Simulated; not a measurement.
1T (CdI2-type) TaS₂ (undistorted form, which takes a superstructure on cooling) was calculated with r²SCAN-D4 (PAW).

Rigid layers of the crystal as relaxed at this level are moved apart or together:

```
run   k mesh  layer repeat (Å)  energy against free layers (meV/Å²)  gap on the mesh (eV)
---  -------  ----------------  -----------------------------------  --------------------
1    12×12×6               5.6                               -12.65                 0.000
2    12×12×6              5.75                               -16.34                 0.000
3    12×12×6               5.9                               -18.01                 0.000
4    12×12×6               6.1                               -18.24                 0.000
5    12×12×6               6.4                               -16.40                 0.000
6    12×12×6               6.9                               -11.87                 0.000
7    12×12×4               7.9                                -5.49                 0.000
8    12×12×4               9.9                                -1.44                 0.000
```

The lowest energy of these points lies at a layer repeat of 6.10 Å.

Spin–orbit coupling is not included.
